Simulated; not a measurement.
# Worked example: the step energy

An elementary step of CH6FN3, singlet (CH₅N₃ ([NH][C]([NH2])[NH2]) + HF → CH₅N₃ ([NH][C]([NH2])[NH2]) + HF; H–N, H–F broken or loosened, H–F, N–H formed or tightened). “Start” and “end” are the PBE0-D4/def2-TZVP structures reached by relaxing down either side of its saddle point, with the molecules still in contact.

Program: an electronic-structure code. Basis: def2-TZVPP and def2-QZVPP. Cores are frozen in the correlated methods.

Energies in eV:

| quantity | end | start |
| --- | --- | --- |
| Hartree–Fock, triple zeta (X = 3) | -8280.50446 | -8280.50434 |
| Hartree–Fock, quadruple zeta (X = 4) | -8280.88924 | -8280.88911 |
| MP2 correlation, X = 3 | -28.97668 | -28.97684 |
| MP2 correlation, X = 4 | -31.21490 | -31.21504 |
| CCSD(T) correlation, X = 3 | -30.66009 | -30.66026 |

(1) Work out the step energy at the basis limit: extrapolate Hartree–Fock as E(X) = E∞ + A exp(−7.88 √X) and the MP2 correlation as E(X) = E∞ + B X^−2.97 (the exponents that Neese and Valeev fitted for def2-TZVPP and QZVPP), then add CCSD(T) − MP2 in triple zeta.

T1 diagnostic: at most 0.014.

## Answers

(1) Each step is linear, so take the differences first (end − start): Hartree–Fock -0.00012 (X = 3) and -0.00013 (X = 4); MP2 correlation 0.00016 and 0.00014; CCSD(T) correlation 0.00017.
Two points give E∞ = E(4) + w [E(4) − E(3)], with w = 1/(exp(7.88 (2 − √3)) − 1) = 0.1377 for Hartree–Fock and w = 1/((4/3)^2.97 − 1) = 0.7407 for the correlation.
Hartree–Fock: -0.00013 + 0.1377 × (-0.00001) = -0.0001 eV.
MP2 correlation: 0.00014 + 0.7407 × (-0.00002) = 0.0001 eV.
CCSD(T) − MP2: 0.00017 − 0.00016 = 0.0000 eV.
Sum: -0.0001 + 0.0001 + 0.0000 = 0.0000 eV, or 0.00 kcal/mol. Plain CCSD(T) in triple zeta gives 0.0001 eV, so the larger basis shifts the result by -0.0001 eV.

Labels in which every atom is bracketed show which atoms are joined, not bond orders.

For scale, one of the runs: CCSD(T)/def2-TZVPP, 239 basis functions, launched by `dft run in.yaml --threads 4 --pin off --events-out ev --progress --plain --max-ram 9574MiB`. The run took 95 s on 4 CPU threads of a Oxide Virtual Turin-like (shared host), with 5 GiB of host memory at its peak.
